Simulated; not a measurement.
Relaxed structures of C3H6N (charge +1), singlet (PBE0-D4/def2-TZVP; forces vanish, vibrations not checked; lower isomers may exist, and structures with a doubtful reference or unclear bonds are left out; Å). Computed with an electronic-structure code (basis: def2-TZVPP); correlated methods freeze the cores.

Q: Rank them by CCSD(T) energy, lowest first, and give each one's height above the lowest. Links in brackets join atoms within 1.22 times the sum of their covalent radii (1.1 for two metals). (To be estimated.)
A.
C₃H₆N ([CH2][N][CH][CH3]), total charge +1
```
10
angstrom
C -1.2368 1.2833 -0.9416
C 0.5016 -0.3901 -0.3286
N -0.3699 0.4491 -0.6375
C 0.7465 -0.8625 1.0472
H -0.9882 2.3444 -0.9479
H -2.2406 0.9496 -1.2037
H 1.1031 -0.7792 -1.1536
H 0.6325 -1.9515 1.0628
H 0.0822 -0.4004 1.7737
H 1.7920 -0.6576 1.3006
```
B.
C₃H₆N ([CH2][C][NH][CH3]), total charge +1
```
10
angstrom
C -1.2551 1.3003 -0.9459
C -0.3588 0.4390 -0.6367
N 0.5110 -0.3994 -0.3222
C 0.7726 -0.8854 1.0447
H -1.0172 2.3613 -0.9540
H -2.2596 0.9771 -1.2083
H 1.0943 -0.7862 -1.0652
H 0.6227 -1.9647 1.0583
H 0.0854 -0.3946 1.7289
H 1.8047 -0.6473 1.3005
```
C.
C₃H₆N ([CH][C][NH2][CH3]), total charge +1
```
10
angstrom
C -0.6777 1.7353 -0.8419
C -0.2199 0.6468 -0.6901
N 0.3203 -0.6227 -0.4801
C 0.7042 -0.8879 0.9590
H -1.0897 2.7117 -0.9852
H -0.3548 -1.3349 -0.7844
H 1.1481 -0.7437 -1.0764
H 1.1109 -1.8959 1.0152
H -0.1937 -0.7886 1.5635
H 1.4448 -0.1454 1.2449
```
D.
C₃H₆N ([CH3][CH][C][NH2]), total charge +1
```
10
angstrom
C 0.5040 -0.3948 -0.3123
C -0.3885 0.4666 -0.6412
N -1.2584 1.3078 -0.9708
C 0.7773 -0.8944 1.0707
H -1.0541 2.3056 -0.9958
H -2.2023 1.0260 -1.2310
H 1.1001 -0.7766 -1.1444
H 0.6505 -1.9792 1.0805
H 0.1228 -0.4431 1.8127
H 1.8186 -0.6784 1.3197
```

A: By the calculation: A (0.00 kcal/mol), D (4.45 kcal/mol), B (8.50 kcal/mol), C (30.40 kcal/mol). Heights count from the lowest.

T1 diagnostic: at most 0.017.

For scale, one of the runs: CCSD(T)/def2-TZVPP, 208 basis functions, launched by `dft run in.yaml --threads 2 --pin off --events-out ev --progress --plain --max-ram 4352MiB`. Hardware: 2 CPU threads of an Arm Neoverse V1, shared host. Wall time 93 s; peak host memory 2.9 GiB.
